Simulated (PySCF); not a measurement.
**CCSD(T)/aug-cc-pVDZ run of [NO3]− (nitrate)**

Aim: the energy change on altering one bond length of [NO3]− (nitrate) at CCSD(T)/aug-cc-pVDZ, from 2 runs. The job is set up through a Python script.

Program for the calculation: PySCF 2.14.0.

1 further run of the same task is left out (set aside as unsound or not needed). Runs told in other sessions of the task aren't counted.

**1. The structure to begin with**

[NO3]− has 4 atoms, charge -1, and is taken as a singlet. As SMILES, `O=[N+]([O-])[O-]`. The coordinates come from a GFN2-xTB relaxation.

Bond lengths: O1–N2 1.235 Å, N2–O3 1.235 Å, N2–O4 1.235 Å. Angles: O1–N2–O3 120.0°, O1–N2–O4 120.0°, O3–N2–O4 120.0°.

**2. A single-point energy at CCSD(T)/aug-cc-pVDZ**

input.py reads:

```python
from pyscf import gto, scf, cc

mol = gto.M(
    atom=[
    ('O', (0.295750, 0.520330, 1.080370)),
    ('N', (-0.005970, -0.003400, 0.003140)),
    ('O', (0.467940, -1.101740, -0.303400)),
    ('O', (-0.757710, 0.584820, -0.780120)),
],
    basis='aug-cc-pvdz',
    max_memory=1860,
    verbose=4,
    charge=-1,
)

mf = scf.RHF(mol)
mf.conv_tol = 1e-10
mf.kernel()
if not mf.converged:
    mf = mf.newton().run(mf.mo_coeff, mf.mo_occ)

mycc = cc.CCSD(mf, frozen=4)
mycc.kernel()
e_t = mycc.ccsd_t()
e_tot = mycc.e_tot + e_t
print('Final energy', e_tot)
```

Command:

```console
OMP_NUM_THREADS=1 python input.py
```

The log of the run:

```text
PySCF version 2.14.0

[INPUT] num. atoms = 4
[INPUT] num. electrons = 32
[INPUT] charge = -1
[INPUT] spin (= nelec alpha-beta = 2S) = 0
[INPUT] symmetry False subgroup None
[INPUT] Mole.unit = angstrom
[INPUT] Symbol           X                Y                Z      unit          X                Y                Z       unit  Magmom
[INPUT]  1 O      0.295750000000   0.520330000000   1.080370000000 AA    0.558886501340   0.983281194395   2.041603413196 Bohr   0.0
[INPUT]  2 N     -0.005970000000  -0.003400000000   0.003140000000 AA   -0.011281664964  -0.006425068824   0.005933740031 Bohr   0.0
[INPUT]  3 O      0.467940000000  -1.101740000000  -0.303400000000 AA    0.884278442729  -2.081986860478  -0.573342906193 Bohr   0.0
[INPUT]  4 O     -0.757710000000   0.584820000000  -0.780120000000 AA   -1.431864381844   1.105149632168  -1.474213144296 Bohr   0.0

[... 48 lines left out ...]
converged SCF energy = -278.977422122486
[... 12 lines left out ...]
Init t2, MP2 energy = -279.75715046443  E_corr(MP2) -0.779728341943442
[... 13 lines left out ...]
CCSD converged
[... 2 lines left out ...]
Final energy -279.78153504603046
```

It took 43 s on 1 thread of Arm Neoverse V2, shared host; peak memory 0.53 GiB.

**3. The distorted shape, same level**

start.xyz reads:

```xyz
4
NO3
O      0.897170     0.049732     1.707008
N      0.595450    -0.473998     0.629778
O      1.069360    -1.572338     0.323238
O     -0.757710     0.584820    -0.780120
```

calc.py reads:

```python
from pyscf import gto, cc

system = gto.M(
    atom='start.xyz',
    charge=-1,
    verbose=4,
    spin=0,
    basis='aug-cc-pvdz',
    max_memory=1860,
)

calc0 = system.RHF()
calc0.conv_tol = 1e-10
calc0.kernel()
if not calc0.converged:
    calc0 = calc0.newton().run(calc0.mo_coeff, calc0.mo_occ)

mycc = cc.CCSD(calc0, frozen=4)
mycc.kernel()
e_t = mycc.ccsd_t()
e_tot = mycc.e_tot + e_t
print('E = %.10f Eh' % e_tot)
```

Command:

```console
OMP_NUM_THREADS=1 python calc.py
```

The log of the run:

```text
PySCF version 2.14.0

[INPUT] num. atoms = 4
[INPUT] num. electrons = 32
[INPUT] charge = -1
[INPUT] spin (= nelec alpha-beta = 2S) = 0
[INPUT] symmetry False subgroup None
[INPUT] Mole.unit = angstrom
[INPUT] Symbol           X                Y                Z      unit          X                Y                Z       unit  Magmom
[INPUT]  1 O      0.897170000000   0.049732000000   1.707008000000 AA    1.695405587176   0.093979859627   3.225777612442 Bohr   0.0
[INPUT]  2 N      0.595450000000  -0.473998000000   0.629778000000 AA    1.125237420872  -0.895726403592   1.190107939276 Bohr   0.0
[INPUT]  3 O      1.069360000000  -1.572338000000   0.323238000000 AA    2.020797528565  -2.971288195246   0.610831293052 Bohr   0.0
[INPUT]  4 O     -0.757710000000   0.584820000000  -0.780120000000 AA   -1.431864381844   1.105149632168  -1.474213144296 Bohr   0.0

[... 27 lines left out ...]
WARN: HOMO 0.180616234716322 == LUMO 0.180848891977347
[... 40 lines left out ...]
converged SCF energy = -278.832391656643
[... 12 lines left out ...]
Init t2, MP2 energy = -279.585033540998  E_corr(MP2) -0.752641884355143
[... 23 lines left out ...]
CCSD converged
[... 2 lines left out ...]
E = -279.6671285860 Eh
```

It took 60 s on 1 thread of Arm Neoverse V2, shared host; peak memory 0.55 GiB.

**4. Summary of results**

Level: CCSD(T)/aug-cc-pVDZ, 4 core orbitals frozen.

| quantity | value |
| --- | --- |
| first shape: total energy | -279.78154 Eh |
| first shape: HOMO energy (Hartree–Fock orbitals) | -6.06 eV |
| first shape: LUMO energy (Hartree–Fock orbitals) | 6.85 eV |
| first shape: HOMO–LUMO gap (to an unbound level, set by the basis) | 12.91 eV |
| first shape: correlation energy (4 core orbitals frozen) | -804.1 mEh |
| first shape: (T) correction | -32.98 mEh |
| first shape: T1 diagnostic | 0.020 |
| distorted shape: total energy | -279.66713 Eh |
| distorted shape: HOMO energy (Hartree–Fock orbitals) | -5.12 eV |
| distorted shape: LUMO energy (Hartree–Fock orbitals) | 5.56 eV |
| distorted shape: HOMO–LUMO gap (to an unbound level, set by the basis) | 10.68 eV |
| distorted shape: correlation energy (4 core orbitals frozen) | -834.7 mEh |
| distorted shape: (T) correction | -52.73 mEh |
| distorted shape: T1 diagnostic | 0.067 |
| energy change with the N2–O4 bond stretched from 1.235 to 2.223 Å | 3.113 eV |

With the N2–O4 bond stretched from 1.235 to 2.223 Å the energy rises by 3.11 eV (300 kJ/mol). The first shape isn't relaxed at this level, so the change isn't measured from a minimum. The triples (first shape) make up 4.1 % of the correlation energy. The T1 diagnostic (distorted shape) of 0.067 is above the customary mark for such species, so a single reference may not serve. The triples (distorted shape) make up 6.3 % of the correlation energy.
